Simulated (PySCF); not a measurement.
# The electron affinity along the halogens

All values are computed (PySCF 2.14, energy differences of UHF-based or UKS calculations, no spin-orbit coupling). Values in eV. The last column holds reference values (measured affinities from photodetachment; the arrow runs from anion to atom). Unmarked ones compare directly (S terms, centres of terms, or small fine structure); those marked * lie between the lowest fine-structure levels and include a spin-orbit shift.

```
                                                                                    element                 configurations    UHF  SCS-MP2 (valence)  CCSD (valence)  CCSD(T) (valence)    PBE  r2SCAN  reference
     F (aug-cc-pVTZ with one added diffuse shell each of s, p, d, f type, non-relativistic)            [Ne] → [He] 2s2 2p5  1.195              3.467           3.162              3.327  3.684   3.329      3.401
Cl (aug-cc-pV(T+d)Z with one added diffuse shell each of s, p, d, f type, non-relativistic)            [Ar] → [Ne] 3s2 3p5  2.377              3.540           3.415              3.508  3.655   3.613    3.613 *
   Br (aug-cc-pVTZ-PP with one added diffuse shell each of s, d, f type with ECP10MDF, ECP)       [Kr] → [Ar] 3d10 4s2 4p5  2.341              3.325           3.257              3.336  3.437   3.455    3.364 *
       I (aug-cc-pVTZ-PP with one added diffuse shell each of d, f type with ECP28MDF, ECP)       [Xe] → [Kr] 4d10 5s2 5p5  2.301              3.132           3.084              3.153  3.240   3.257    3.059 *
      At (aug-cc-pVTZ-PP with one added diffuse shell each of d, f type with ECP60MDF, ECP)  [Rn] → [Xe] 4f14 5d10 6s2 6p5  2.124              2.919           2.894              2.962  3.067   3.053    2.416 *
```

The highest occupied level of the anion is positive for F⁻ at PBE, r2SCAN; Cl⁻ at PBE, r2SCAN; Br⁻ at PBE, so there the basis helps to hold the electron.

"Valence" correlates the outer s and p shells and, in groups 3 to 12 and the f block, the outer d or f shell, open or full, or the next shell where the ion has no valence electron left; the wider scheme adds the next inner shell.
